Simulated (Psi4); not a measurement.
# M06-L/aug-cc-pVDZ (Coulomb fitting set, sweep point 1) run of C2H4F2 (1,2-difluoroethane), part 2 of 2

Psi4 1.11. Earlier steps stand in the parts before.

## Step 3: The doublet cation

c2h4f2.py reads:

```python
import psi4

psi4.set_memory('1600 MB')
psi4.set_num_threads(1)
psi4.core.set_output_file('output.dat', False)

molecule = psi4.geometry("""
1 2
F     -2.48001987     1.46561489     1.65163953
C     -0.21873580     1.35315729     0.36509509
C      0.41177132    -1.31540056    -0.33519962
F     -1.16809641    -2.17938335    -2.21636529
H     -0.38017510     2.52815120    -1.32815621
H      1.26658894     2.11263822     1.59088484
H      2.36007896    -1.40306496    -1.02948500
H      0.20860687    -2.56173163     1.30160556
units bohr
symmetry c1
""")

psi4.set_options({
    'basis': 'aug-cc-pVDZ',
    'reference': 'uks',
    'puream': True,
    'scf_type': 'df',
    'dft_radial_points': 99,
    'dft_spherical_points': 590,
    'df_basis_scf': 'def2-universal-jfit',
    'maxiter': 100,
})

energy_value, wavefunction = psi4.energy('m06-l', return_wfn=True)
print(f'total energy {energy_value:.8f} hartree = {energy_value * 27.211386:.5f} eV')
```

Started as:

```console
$ python c2h4f2.py
```

output.dat:

```text
=> Loading Basis Set <=

    Name: AUG-CC-PVDZ
    Role: ORBITAL
    Keyword: BASIS

         ---------------------------------------------------------
                                   SCF
                              UKS Reference
                        1 Threads,   1525 MiB Core
         ---------------------------------------------------------

  ==> Geometry <==

    Molecular point group: c1
    Full point group: C1

    Geometry (in Bohr), charge = 1, multiplicity = 2:

       Center              X                  Y                   Z               Mass
    ------------   -----------------  -----------------  -----------------  -----------------
         F           -1.518159457729     1.653808954308     1.800532299316    18.998403162730
         C            0.743124612271     1.541351354308     0.513987859316    12.000000000000
         C            1.373631732271    -1.127206495692    -0.186306850684    12.000000000000
         F           -0.206235997729    -1.991189285692    -2.067472520684    18.998403162730
         H            0.581685312271     2.716345264308    -1.179263440684     1.007825032230
         H            2.228449352271     2.300832284308     1.739777609316     1.007825032230
         H            3.321939372271    -1.214870895692    -0.880592230684     1.007825032230
         H            1.170467282271    -2.373537565692     1.450498329316     1.007825032230

  Running in c1 symmetry.

  Rotational constants: A =      0.58655  B =      0.16734  C =      0.14665 [cm^-1]
  Rotational constants: A =  17584.32771  B =   5016.81768  C =   4396.49837 [MHz]
  Nuclear repulsion =  128.134632075241342

  Charge       = 1
  Multiplicity = 2
  Electrons    = 33
  Nalpha       = 17
  Nbeta        = 16

  ==> Algorithm <==

  SCF Algorithm Type is DF.
  DIIS enabled.
  MOM disabled.
  Fractional occupation disabled.
  Guess Type is SAD.
  Energy threshold   = 1.00e-06
  Density threshold  = 1.00e-06
  Integral threshold = 1.00e-12

  ==> Primary Basis <==

  Basis Set: AUG-CC-PVDZ
    Blend: AUG-CC-PVDZ
    Number of shells: 56
    Number of basis functions: 128
    Number of Cartesian functions: 136
    Spherical Harmonics?: true
    Max angular momentum: 2

  ==> DFT Potential <==

   => LibXC <=

    Version 7.1.2

   => Composite Functional: M06-L <=

    M06-L Meta-GGA XC Functional

    Deriv               =              1
    GGA                 =           TRUE
    Meta                =           TRUE

    Exchange Hybrid     =          FALSE
    MP2 Hybrid          =          FALSE

   => Exchange Functionals <=

    1.0000   XC_MGGA_X_M06_L

   => Correlation Functionals <=

    1.0000   XC_MGGA_C_M06_L

   => LibXC Density Thresholds  <==

    XC_MGGA_C_M06_L:  1.00E-12
    XC_MGGA_X_M06_L:  1.00E-15

   => Molecular Quadrature <=

    Radial Scheme          =       TREUTLER
    Pruning Scheme         =           NONE
    Nuclear Scheme         =       TREUTLER

    Blocking Scheme        =         OCTREE
    BS radius alpha        =              1
    Pruning alpha          =              1
    Radial Points          =             99
    Spherical Points       =            590
    Total Points           =         447181
    Total Blocks           =           3182
    Max Points             =            256
    Max Functions          =            128
    Weights Tolerance      =       1.00E-15

   => Loading Basis Set <=

    Name: DEF2-UNIVERSAL-JFIT
    Role: JKFIT
    Keyword: DF_BASIS_SCF

  ==> Integral Setup <==

  DFHelper Memory: AOs need 0.033 GiB; user supplied 0.033 GiB.
  SCF_SUBTYPE=INCORE selected. In-core MEM_DF algorithm will be used.
  Using in-core AOs.

  ==> MemDFJK: Density-Fitted J/K Matrices <==

    J tasked:                   Yes
    K tasked:                    No
    wK tasked:                   No
    Memory [MiB]:                33
    Algorithm:                 Core
    Schwarz Cutoff:           1E-12
    Mask sparsity (%):       0.0000
    Fitting Condition:        1E-10

   => Auxiliary Basis Set <=

  Basis Set: DEF2-UNIVERSAL-JFIT
    Blend: DEF2-UNIVERSAL-JFIT
    Number of shells: 80
    Number of basis functions: 240
    Number of Cartesian functions: 292
    Spherical Harmonics?: true
    Max angular momentum: 4

  Cached 25.0% of DFT collocation blocks in 0.953 [GiB].

  Minimum eigenvalue in the overlap matrix is 1.3385341269E-04.
  Reciprocal condition number of the overlap matrix is 1.2236342634E-05.
    Using symmetric orthogonalization.

  ==> Pre-Iterations <==

  SCF Guess: Superposition of Atomic Densities via on-the-fly atomic UHF (no occupation information).

   -------------------------
    Irrep   Nso     Nmo
   -------------------------
     A        128     128
   -------------------------
    Total     128     128
   -------------------------

  ==> Iterations <==

                           Total Energy        Delta E     RMS |[F,P]|

   @DF-UKS iter SAD:  -277.73365512092857   -2.77734e+02   0.00000e+00
   @DF-UKS iter   1:  -277.68442428025003    4.92308e-02   4.41411e-03 DIIS/ADIIS
   @DF-UKS iter   2:  -277.35713526549068    3.27289e-01   7.89529e-03 DIIS/ADIIS
   @DF-UKS iter   3:  -277.84130775873098   -4.84172e-01   1.42775e-03 DIIS/ADIIS
   @DF-UKS iter   4:  -277.85133009431189   -1.00223e-02   4.75602e-04 DIIS/ADIIS
   @DF-UKS iter   5:  -277.85285165698724   -1.52156e-03   1.08832e-04 DIIS/ADIIS
   @DF-UKS iter   6:  -277.85296793621796   -1.16279e-04   2.26614e-05 DIIS
   @DF-UKS iter   7:  -277.85296464191555    3.29430e-06   4.28433e-05 DIIS
   @DF-UKS iter   8:  -277.85297619191437   -1.15500e-05   1.83149e-05 DIIS
   @DF-UKS iter   9:  -277.85297956832687   -3.37641e-06   3.45549e-06 DIIS
   @DF-UKS iter  10:  -277.85297984788809   -2.79561e-07   1.88223e-06 DIIS
   @DF-UKS iter  11:  -277.85297989647086   -4.85828e-08   3.21801e-07 DIIS
  Energy and wave function converged.

  ==> Post-Iterations <==

   Electrons on quadrature grid:
      Nalpha   =   17.0000003215 ; deviation = 3.215e-07
      Nbeta    =   16.0000003420 ; deviation = 3.420e-07
      Ntotal   =   33.0000006634 ; deviation = 6.634e-07

   @Spin Contamination Metric:   2.335305402E-03
   @S^2 Expected:                7.500000000E-01
   @S^2 Observed:                7.523353054E-01
   @S   Expected:                5.000000000E-01
   @S   Observed:                5.000000000E-01

    Orbital Energies [Eh]
    ---------------------

    Alpha Occupied:

       1A    -24.843341     2A    -24.843337     3A    -10.444357
       4A    -10.444190     5A     -1.506129     6A     -1.497219
       7A     -1.045217     8A     -0.894160     9A     -0.782244
      10A     -0.777424    11A     -0.772340    12A     -0.722182
      13A     -0.715330    14A     -0.680421    15A     -0.614349
      16A     -0.605356    17A     -0.597897

    Alpha Virtual:

      18A     -0.215992    19A     -0.189027    20A     -0.181076
      21A     -0.151188    22A     -0.139198    23A     -0.137148
      24A     -0.104178    25A     -0.087303    26A     -0.074448
      27A     -0.061614    28A     -0.056735    29A     -0.048174
      30A     -0.043052    31A     -0.030388    32A     -0.027599
      33A     -0.019995    34A     -0.001705    35A      0.014771
      36A      0.025826    37A      0.058739    38A      0.064327
      39A      0.068239    40A      0.072910    41A      0.096523
      42A      0.112722    43A      0.120696    44A      0.143363
      45A      0.160482    46A      0.172386    47A      0.172727
      48A      0.184217    49A      0.200690    50A      0.216278
      51A      0.220187    52A      0.247299    53A      0.266402
      54A      0.281393    55A      0.292654    56A      0.316391
      57A      0.344971    58A      0.369369    59A      0.382664
      60A      0.392604    61A      0.393762    62A      0.418500
      63A      0.421653    64A      0.435272    65A      0.475578
      66A      0.494476    67A      0.512192    68A      0.537172
      69A      0.585695    70A      0.648715    71A      0.702227
      72A      0.718634    73A      0.807140    74A      0.869783
      75A      0.915414    76A      0.916641    77A      0.945294
      78A      0.956273    79A      1.007265    80A      1.025619
      81A      1.090032    82A      1.103390    83A      1.138603
      84A      1.143876    85A      1.212397    86A      1.214780
      87A      1.251661    88A      1.297063    89A      1.299416
      90A      1.360042    91A      1.364358    92A      1.366794
      93A      1.414524    94A      1.417360    95A      1.494916
      96A      1.543314    97A      1.552743    98A      1.554064
      99A      1.620695   100A      1.647839   101A      1.655609
     102A      1.692812   103A      1.721785   104A      1.866508
     105A      1.874261   106A      1.941060   107A      2.052353
     108A      2.063492   109A      2.100019   110A      2.158333
     111A      2.201346   112A      2.330114   113A      2.349817
     114A      2.367993   115A      2.410458   116A      2.436869
     117A      2.988470   118A      3.071472   119A      4.231537
     120A      4.253897   121A      4.284350   122A      4.317704
     123A      4.345380   124A      4.368216   125A      4.394696
     126A      4.407521   127A      4.435537   128A      4.459249

    Beta Occupied:

       1A    -24.833717     2A    -24.833714     3A    -10.441043
       4A    -10.440900     5A     -1.481268     6A     -1.471704
       7A     -1.023080     8A     -0.882077     9A     -0.772890
      10A     -0.766603    11A     -0.741901    12A     -0.710207
      13A     -0.700682    14A     -0.633236    15A     -0.593132
      16A     -0.587039

    Beta Virtual:

      17A     -0.567200    18A     -0.210880    19A     -0.184309
      20A     -0.177434    21A     -0.148904    22A     -0.136148
      23A     -0.135932    24A     -0.098936    25A     -0.083460
      26A     -0.072413    27A     -0.060036    28A     -0.055941
      29A     -0.043061    30A     -0.038697    31A     -0.024598
      32A     -0.023177    33A     -0.014722    34A      0.000911
      35A      0.016172    36A      0.027176    37A      0.060831
      38A      0.067413    39A      0.070624    40A      0.075380
      41A      0.097060    42A      0.118300    43A      0.123405
      44A      0.144901    45A      0.162851    46A      0.174430
      47A      0.175206    48A      0.185571    49A      0.201949
      50A      0.219234    51A      0.220247    52A      0.247484
      53A      0.270240    54A      0.280072    55A      0.293281
      56A      0.317359    57A      0.345225    58A      0.372041
      59A      0.383744    60A      0.393211    61A      0.395248
      62A      0.422026    63A      0.422527    64A      0.436835
      65A      0.476001    66A      0.497486    67A      0.513747
      68A      0.537960    69A      0.586236    70A      0.651140
      71A      0.708250    72A      0.719852    73A      0.812496
      74A      0.876174    75A      0.920043    76A      0.923922
      77A      0.949731    78A      0.964914    79A      1.015876
      80A      1.032829    81A      1.101604    82A      1.113456
      83A      1.147773    84A      1.150156    85A      1.220066
      86A      1.220680    87A      1.258149    88A      1.299956
      89A      1.307244    90A      1.367578    91A      1.368366
      92A      1.372917    93A      1.423002    94A      1.424677
      95A      1.503674    96A      1.552727    97A      1.561116
      98A      1.564168    99A      1.628433   100A      1.656536
     101A      1.663414   102A      1.701913   103A      1.731787
     104A      1.875787   105A      1.880725   106A      1.948820
     107A      2.061428   108A      2.068850   109A      2.110291
     110A      2.163771   111A      2.203893   112A      2.340082
     113A      2.351590   114A      2.374893   115A      2.416143
     116A      2.437413   117A      3.002619   118A      3.086233
     119A      4.266051   120A      4.282587   121A      4.311586
     122A      4.347163   123A      4.375385   124A      4.381136
     125A      4.413144   126A      4.424732   127A      4.451870
     128A      4.491850

    Final Occupation by Irrep:
              A
    DOCC [    16 ]
    SOCC [     1 ]
    NA   [    17 ]
    NB   [    16 ]

  @DF-UKS Final Energy:  -277.85297989647086

   => Energetics <=

    Nuclear Repulsion Energy =            128.1346320752413419
    One-Electron Energy =                -628.0114199730578548
    Two-Electron Energy =                 254.8607359994551871
    DFT Exchange-Correlation Energy =     -32.8369279981095659
    Empirical Dispersion Energy =           0.0000000000000000
    VV10 Nonlocal Energy =                  0.0000000000000000
    Total Energy =                       -277.8529798964708561

  UHF NO Occupations:
  HONO-2 :   15  A 1.9996590
  HONO-1 :   16  A 1.9995854
  HONO-0 :   17  A 1.0000000
  LUNO+0 :   18  A 0.0004146
  LUNO+1 :   19  A 0.0003410
  LUNO+2 :   20  A 0.0000947
  LUNO+3 :   21  A 0.0000693

Computation Completed

Properties will be evaluated at   0.000000,   0.000000,   0.000000 [a0]

Properties computed using the SCF density matrix

 Multipole Moments:

 ------------------------------------------------------------------------------------
     Multipole            Electronic (a.u.)      Nuclear  (a.u.)        Total (a.u.)
 ------------------------------------------------------------------------------------

 L = 1.  Multiply by 2.5417464519 to convert [e a0] to [Debye]
 Dipole X            :         -3.0387362            4.4835203            1.4447841
 Dipole Y            :         -0.5945402            0.8772153            0.2826751
 Dipole Z            :         -0.4703965            0.6940443            0.2236478
 Magnitude           :                                                    1.4890683

 ------------------------------------------------------------------------------------

	total time  =        129 seconds =       2.15 minutes
```

On the terminal:

```text
total energy -277.85297990 hartree = -7560.76469 eV
```

Wall time 2.2 min (1 thread of Intel Xeon at 2.70GHz, shared host); peak memory 1.2 GiB.

## Step 4: Outcome

What follows sums up all 2 parts.

At M06-L/aug-cc-pVDZ (Coulomb fitting set, sweep point 1):

| quantity | value |
| --- | --- |
| singlet C2H4F2: total energy | -278.28635 Eh |
| singlet C2H4F2: dipole moment | 2.56 D |
| singlet C2H4F2: HOMO energy | -8.16 eV |
| singlet C2H4F2: LUMO energy | -0.24 eV |
| singlet C2H4F2: HOMO–LUMO gap | 7.92 eV |
| doublet cation: total energy | -277.85298 Eh |
| doublet cation: HOMO energy (highest over α and β) | -15.97 eV |
| doublet cation: LUMO energy (lowest over α and β) | -15.43 eV |
| doublet cation: ⟨S²⟩ | 0.752 |
| vertical ionisation energy (to the doublet cation) | 11.793 eV |

In words: The vertical ionisation energy comes to 11.79 eV (1138 kJ/mol). The negative HOMO energy of the first species, 8.16 eV, lies 3.63 eV below that difference.
